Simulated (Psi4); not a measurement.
# NH2 (SMILES [NH2]): UMP3/def2-TZVPPD

What is the vertical ionisation energy of NH2 at UMP3/def2-TZVPPD? 

Program for the calculation: Psi4 1.11.

### Step 1. The structure to begin with

NH2: 3 atoms, total charge 0, spin state doublet. As SMILES, `[NH2]`. The shape is that of a PBE0-D4/def2-TZVP optimisation.

Bond lengths: N1–H2 1.027 Å, N1–H3 1.027 Å. Angles: H2–N1–H3 103.1°.

### Step 2. The energy at UMP3/def2-TZVPPD

run.py

```python
import numpy as np
from ase.calculators.psi4 import Psi4
from ase import Atoms

atoms = Atoms(['N', 'H', 'H'], positions=[
    [0.337090, -0.200010, 0.166180],
    [0.130750, 0.805920, 0.159430],
    [-0.467840, -0.605900, -0.325600],
])
calc = Psi4(atoms=atoms, method='mp3', basis='def2-TZVPPD', memory='2200MB', num_threads=1, charge=0, multiplicity=2, label='calc', reference='uhf')
calc.psi4.set_options({'puream': True, 'e_convergence': 1e-09, 'd_convergence': 1e-08, 'scf_type': 'pk', 'num_frozen_docc': 1, 'maxiter': 100, 'mp_type': 'conv'})
atoms.calc = calc

print(f'energy: {atoms.get_potential_energy():.6f} eV')
```

On the command line:

```
$ python run.py
```

calc.dat, shortened:

```text
[...]
  Running in c1 symmetry.
[...]
  Nuclear repulsion =    7.543471872528530
[...]
  Multiplicity = 2
[...]
  Nalpha       = 5
  Nbeta        = 4
[...]
    Number of basis functions: 71
[...]
   @UHF iter   1:   -55.55233411897234   -7.07889e-01   3.70211e-03 DIIS/ADIIS
[...]
   @UHF iter  12:   -55.58940236176556   -1.65556e-12   3.12248e-09 DIIS
[...]
   @S^2 Observed:                7.596503499E-01
[...]
    Orbital Energies [Eh]
    ---------------------
    Alpha Occupied:
       1A    -15.596370     2A     -1.164206     3A     -0.645745
       4A     -0.515921     5A     -0.507551
    Alpha Virtual:
       6A      0.084000     7A      0.163157     8A      0.195742
       9A      0.202854    10A      0.237551    11A      0.255675
      12A      0.258302    13A      0.323439    14A      0.391076
      15A      0.399585    16A      0.410466    17A      0.459230
      18A      0.539762    19A      0.548338    20A      0.694890
      21A      0.708135    22A      0.743263    23A      0.768432
      24A      0.847848    25A      0.927993    26A      1.058288
[...]
  @UHF Final Energy:   -55.58940236176556
   => Energetics <=
    Nuclear Repulsion Energy =              7.5434718725285297
    One-Electron Energy =                 -90.1438932949438509
    Two-Electron Energy =                  27.0110190606497582
    Total Energy =                        -55.5894023617655648
  UHF NO Occupations:
  HONO-2 :    3  A 1.9990073
  HONO-1 :    4  A 1.9968744
[...]
 Multipole Moments:
 ------------------------------------------------------------------------------------
     Multipole            Electronic (a.u.)      Nuclear  (a.u.)        Total (a.u.)
 ------------------------------------------------------------------------------------
 L = 1.  Multiply by 2.5417464519 to convert [e a0] to [Debye]
 Dipole X            :          0.2417601           -0.8289275           -0.5871675
 Dipole Y            :         -0.1434518            0.4918466            0.3483948
 Dipole Z            :          0.1191812           -0.4086399           -0.2894587
 Magnitude           :                                                    0.7415732
[...]
	SCS-MP2 Total Energy (a.u.)        :   -55.77696714922002
	SOS-MP2 Total Energy (a.u.)        :   -55.77807220043973
[...]
	SOS-PI-MP2 Total Energy (a.u.)     :   -55.79258526495313
[...]
	MP2 Total Energy (a.u.)            :   -55.77475704678061
[...]
	SCS-MP3 Total Energy (a.u.)        :   -55.78081380903998
[...]
	MP3 Total Energy (a.u.)            :   -55.79014368606043
[...]
```

Standard output:

```text
energy: -1518.127136 eV
```

Wall time 17 s (1 thread of Intel Xeon at 2.50GHz (Skylake/Cascade Lake), shared host); peak memory 0.52 GiB.

### Step 3. The singlet cation at the same level

run.py

```python
import psi4

psi4.set_memory('2200 MB')
psi4.set_num_threads(1)
psi4.core.set_output_file('output.dat', False)

mol = psi4.geometry("""
1 1
N      0.63700778    -0.37796412     0.31403469
H      0.24708169     1.52296808     0.30127904
H     -0.88408947    -1.14498506    -0.61529483
units bohr
symmetry c1
""")

psi4.set_options({
    'basis': 'def2-TZVPPD',
    'puream': True,
    'e_convergence': 1e-09,
    'd_convergence': 1e-08,
    'scf_type': 'pk',
    'num_frozen_docc': 1,
    'mp_type': 'conv',
})

result = psi4.energy('mp3')
print(f'total energy {result:.8f} hartree = {result * 27.211386:.5f} eV')
```

On the command line:

```
$ python run.py
```

output.dat, shortened:

```text
[...]
  Running in c1 symmetry.
[...]
  Nuclear repulsion =    7.543471866975348
[...]
  Multiplicity = 1
[...]
  Nalpha       = 4
  Nbeta        = 4
[...]
    Number of basis functions: 71
[...]
   @RHF iter   1:   -55.11041859102556   -2.65973e-01   3.73761e-03 ADIIS/DIIS
[...]
   @RHF iter   9:   -55.15602119385053   -3.92930e-12   3.22264e-09 DIIS
[...]
    Orbital Energies [Eh]
    ---------------------
    Doubly Occupied:
       1A    -16.108430     2A     -1.546819     3A     -1.078746
       4A     -0.938777
[...]
  @RHF Final Energy:   -55.15602119385053
   => Energetics <=
    Nuclear Repulsion Energy =              7.5434718669753478
    One-Electron Energy =                 -86.0534409252162504
    Two-Electron Energy =                  23.3539478643903635
    Total Energy =                        -55.1560211938505347
[...]
 Multipole Moments:
 ------------------------------------------------------------------------------------
     Multipole            Electronic (a.u.)      Nuclear  (a.u.)        Total (a.u.)
 ------------------------------------------------------------------------------------
 L = 1.  Multiply by 2.5417464519 to convert [e a0] to [Debye]
 Dipole X            :          0.1112826           -0.9230241           -0.8117415
 Dipole Y            :         -0.0595596            0.4940110            0.4344514
 Dipole Z            :         -0.0000001            0.0000000           -0.0000001
 Magnitude           :                                                    0.9206912
[...]
	SCS-MP2 Total Energy (a.u.)        :   -55.31943314770552
	SOS-MP2 Total Energy (a.u.)        :   -55.32421154583436
[...]
	SOS-PI-MP2 Total Energy (a.u.)     :   -55.33714926521773
[...]
	MP2 Total Energy (a.u.)            :   -55.30987635144784
[...]
	SCS-MP3 Total Energy (a.u.)        :   -55.32444074393490
[...]
	MP3 Total Energy (a.u.)            :   -55.32990673636536
[...]
```

Standard output:

```text
total energy -55.32990674 hartree = -1505.60345 eV
```

Wall time 11 s (1 thread of Intel Xeon at 2.50GHz (Skylake/Cascade Lake), shared host); peak memory 0.5 GiB.

### Step 4. Outcome

At UMP3/def2-TZVPPD, 1 core orbital frozen:

```
                                                               quantity         value
                                              doublet NH2: total energy  -55.79014 Eh
doublet NH2: HOMO energy (Hartree–Fock orbitals) (highest over α and β)     -12.60 eV
 doublet NH2: LUMO energy (Hartree–Fock orbitals) (lowest over α and β)       2.29 eV
                doublet NH2: correlation energy (1 core orbital frozen)    -200.7 mEh
                         doublet NH2: ⟨S²⟩ of the reference determinant         0.760
                                           singlet cation: total energy  -55.32991 Eh
                    singlet cation: HOMO energy (Hartree–Fock orbitals)     -25.55 eV
                    singlet cation: LUMO energy (Hartree–Fock orbitals)      -9.98 eV
                  singlet cation: HOMO–LUMO gap (Hartree–Fock orbitals)      15.57 eV
             singlet cation: correlation energy (1 core orbital frozen)    -173.9 mEh
                     vertical ionisation energy (to the singlet cation)     12.524 eV
```

In words: Removing an electron at fixed nuclei costs 12.52 eV (1208 kJ/mol). Only the singlet of the ionised species was computed; a triplet could lie lower.
